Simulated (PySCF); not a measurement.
Spectra and structures to be paired. The calculation used TDDFT PBE0/def2-SVPD, vertical, gas phase, core orbitals frozen in the response (PySCF 2.14.0, density-fitted response routines). Geometries: PBE0-D3(BJ)/def2-SVP; one conformer of each isolated species. Triplets are in the Tamm–Dancoff approximation.

A. `[CH3][Mg][Cl]` (CH3ClMg)
B. `N=O` (HNO)
C. `FCC1=C(F)C1` (C4H4F2)
D. `CN(C)BF` (C2H7BFN)
E. `FC(F)(F)Sc1cccnc1` (C6H4F3NS)

Lowest singlet levels (six at most, fewer where fewer were computed) with oscillator strengths:

1. 1.52 eV (f 0.000); 6.65 eV (f 0.077); 7.54 eV (f 0.002); 8.47 eV (f 0.031); 8.77 eV (f 0.001); 9.00 eV (f 0.061); T1 0.44 eV
2. 5.77 eV (f 0.301); 6.16 eV (f 0.001 summed over 2 states); 6.27 eV (f 0.217 summed over 2 states); 7.09 eV (f 0.000 summed over 3 states); 7.26 eV (f 0.000) [of 10 roots; the last level is left out, as the window may have cut its degenerate partner]; T1 4.65 eV
3. 6.73 eV (f 0.011); 7.24 eV (f 0.248); 7.56 eV (f 0.010); 7.87 eV (f 0.022); 8.33 eV (f 0.000); 8.59 eV (f 0.020); T1 5.64 eV
4. 6.42 eV (f 0.000); 6.87 eV (f 0.111); 6.93 eV (f 0.025); 7.50 eV (f 0.033); 7.78 eV (f 0.003); 8.19 eV (f 0.015); T1 4.50 eV
5. 4.56 eV (f 0.002); 4.84 eV (f 0.003); 5.17 eV (f 0.001); 5.49 eV (f 0.054); 5.65 eV (f 0.000); 6.11 eV (f 0.124)

Question: Which spectrum belongs to which structure?

Answer: 1 = B, 2 = A, 3 = D, 4 = C, 5 = E.
- A: S1 at 5.77 eV, HOMO→LUMO (96%); Löwdin shares by element: HOMO carbon 54%, magnesium 17%, hydrogen 15% or more; LUMO magnesium 67%, chlorine 14%, carbon 13%; HOMO -7.70 and LUMO -1.11 eV.
- B: S1 at 1.52 eV, HOMO→LUMO (100%); Löwdin shares by element: HOMO oxygen 50%, nitrogen 39%, hydrogen 11%; LUMO nitrogen 52%, oxygen 44%, hydrogen 4%; HOMO -7.15 and LUMO -2.89 eV; point group Cs, 1 of its 6 listed states under f = 0.0005.
- C: S1 at 6.42 eV, HOMO→LUMO+1 (88%), HOMO→LUMO (9%); Löwdin shares by element: HOMO carbon 68% or more, fluorine 9% or more (atoms not listed hold the other 23%); LUMO carbon 71% or more, fluorine 10% or more (atoms not listed hold the other 19%); HOMO -7.26 and LUMO 0.43 eV; point group Cs, 1 of its 6 listed states under f = 0.0005.
- D: S1 at 6.73 eV, HOMO→LUMO (99%); Löwdin shares by element: HOMO nitrogen 50%, carbon 18%, boron 10% (atoms not listed hold the other 21%); LUMO carbon 31%, boron 29%, hydrogen 7% or more (atoms not listed hold the other 33%); HOMO -7.36 and LUMO 0.60 eV; point group Cs, 1 of its 6 listed states under f = 0.0005.
- E: S1 at 4.56 eV, HOMO→LUMO (92%); Löwdin shares by element: HOMO nitrogen 33%, sulfur 33%, carbon 14% or more (atoms not listed hold the other 20%); LUMO carbon 56% or more, nitrogen 14% (atoms not listed hold the other 30%); HOMO -7.71 and LUMO -1.62 eV.

Cost: 5 timed runs behind this (TDDFT PBE0/def2-SVPD; inputs of 3 to 15 atoms) needed 3.8 to 94 s of wall time each (median 33 s), on one thread of Arm Neoverse N1 or Arm Neoverse V1 (where recorded). Some hosts were shared with other jobs, which can slow a run.
